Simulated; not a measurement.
`C/C(F)=C/CF` + `CNCF` → `CN(C)CF` + `F/C=C\CF`  (substitution at a C–C bond)

Gas-phase electronic energies from the program, PBE0-D4/def2-TZVP geometries. CBS: MP2 limit from def2 TZ/QZ plus the TZ coupled-cluster correction, frozen cores. Double bonds are as drawn, so ΔE can hold a change between cis and trans. DFT in def2-TZVPP. B3LYP here is the variant with VWN-RPA as its local correlation; programs differ in this. HSE06 is defined as in plane-wave codes. Each species was taken in one conformer, which may not be the lowest.

`C/C(F)=C/CF`:

Cartesian coordinates in Å:
```
C 0.390 -0.476 1.865
C 0.094 0.218 0.593
F 0.068 1.556 0.744
C -0.139 -0.317 -0.597
C -0.427 0.457 -1.828
F 0.540 0.198 -2.793
H 0.414 -1.554 1.718
H 1.357 -0.148 2.255
H -0.367 -0.234 2.616
H -0.109 -1.398 -0.675
H -0.431 1.531 -1.634
H -1.390 0.167 -2.262
```

`CNCF`:

Z-matrix (Å, degrees):
```
C
N 1 1.449
H 1 1.096 2 113.8
H 1 1.093 2 109.0 3 120.6
H 1 1.091 2 109.5 3 -121.9
C 2 1.397 1 116.4 3 -64.1
H 2 1.010 1 112.3 3 66.8
F 6 1.411 2 113.7 1 63.1
H 6 1.092 2 110.4 1 -177.9
H 6 1.093 2 110.2 1 -55.3
```

`CN(C)CF`:

Z-matrix (Å, degrees):
```
C
N 1 1.446
H 1 1.099 2 113.0
H 1 1.092 2 109.6 3 120.9
H 1 1.093 2 109.5 3 -120.7
C 2 1.446 1 113.3 3 62.2
C 2 1.396 1 115.3 3 -73.6
H 6 1.092 2 109.5 1 58.5
H 6 1.092 2 109.6 1 176.9
H 6 1.099 2 113.0 1 -62.2
F 7 1.414 2 113.6 1 67.5
H 7 1.092 2 110.3 1 -174.0
H 7 1.092 2 110.3 1 -51.0
```

`F/C=C\CF`:

Z-matrix (Å, degrees):
```
C
F 1 1.387
C 1 1.485 2 109.9
H 1 1.095 2 107.0 3 120.6
H 1 1.091 2 108.2 3 -121.9
C 3 1.320 1 124.9 2 -124.7
H 3 1.084 1 117.9 2 55.4
F 6 1.336 3 122.6 1 -0.1
H 6 1.084 3 125.2 1 -179.6
```

```
             level  ΔE (kJ/mol)  difference from CCSD(T)/CBS
            B97M-V         52.4                          5.4
          BHLYP-D4         48.6                          1.6
            B2PLYP         48.7                          1.7
            revPBE         51.7                          4.7
             B3LYP         50.2                          3.2
           r2SCANh         51.8                          4.8
           r2SCAN0         52.1                          5.1
             HSE06         51.9                          4.9
             BHLYP         50.4                          3.4
RPA@PBE/def2-TZVPP         40.9                         -6.1
       HF/def2-SVP         46.6                         -0.4
     HF/def2-TZVPP         49.6                          2.6
SCS-MP2/def2-TZVPP         45.4                         -1.6
     HF/def2-QZVPP         49.4                          2.4
    MP2/def2-QZVPP         47.9                          0.9
    CCSD/CBS(def2)         47.9                          0.9
       CCSD(T)/CBS         47.0                            0
```

Largest T1 diagnostic among the species: 0.012.

At CCSD(T), def2-SVP lies −4.9 kJ/mol from the extrapolated value and def2-TZVPP −1.8 kJ/mol. Leaving LDA and LC-ωPBE aside and taking each functional with its dispersion term where it has one, the values, not all of them listed here, spread over 7.0 kJ/mol, from BLYP-D4 to B97M-V.

CCSD(T)/CBS has its own doubt, a few kJ/mol and more with outer-core shells, so smaller differences from it don't rank the levels.

Wall times of runs on species here (9 to 13 atoms): BLYP-D4/def2-TZVPP single point (4 runs), 1.8 to 3.6 s each; PBE0-D4/def2-TZVPP single point (4 runs), 2.2 to 3.8 s each; CCSD(T)/def2-SVP single point (4 runs), 3.7 to 11 s each; B97M-V/def2-TZVPP single point (4 runs), 6.5 to 12 s each; PBE0-D4/def2-TZVP relaxation (4 runs), 17 to 64 s each; CCSD(T)/def2-TZVPP single point (4 runs), 72 s to 5.3 min each. They ran on 2 to 4 threads of various AMD EPYC and Arm Neoverse processors (where recorded). Some hosts were shared with other jobs. The program was a development build.
